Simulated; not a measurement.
The input, for the program:

```yaml
crystal:
  periodic: [false, false, false]
  atoms:
    - {symbol: Li, position_ang: [0.000000, 0.000000, -0.775247]}
    - {symbol: H, position_ang: [0.000000, 0.664857, 2.669301]}
    - {symbol: H, position_ang: [0.000000, -0.664857, 2.669301]}
basis:
  gaussian: {orbitals: "6-31++G**"}
total_charge: 1
correlation: {method: sc_nevpt2, electrons: outside_noble_gas, active_space: {window: {electrons: 2, orbitals: 2}, states: [{multiplicity: 1, weights: [1, 1]}], root: 2}}
scf: {lower_state_search: off}
```

```sh
$ dft run in.yaml --threads 1 --pin off --events-out ev --progress --plain --max-ram 2393MiB
```

(1) One thing in this input was set wrong on purpose, beside settings that are merely unusual. What is the gravest fault, and what does the program do?

Results:

(1) Root beyond the states. How the run ends: refused.
```
Error: the active space averages no state 2, counted from zero
```

Run time: the run behind this (3 atoms in its input) lasted 0.03 s of wall time on one thread of Intel Xeon at 2.6 GHz. The host was shared with other jobs. The program was a development build.
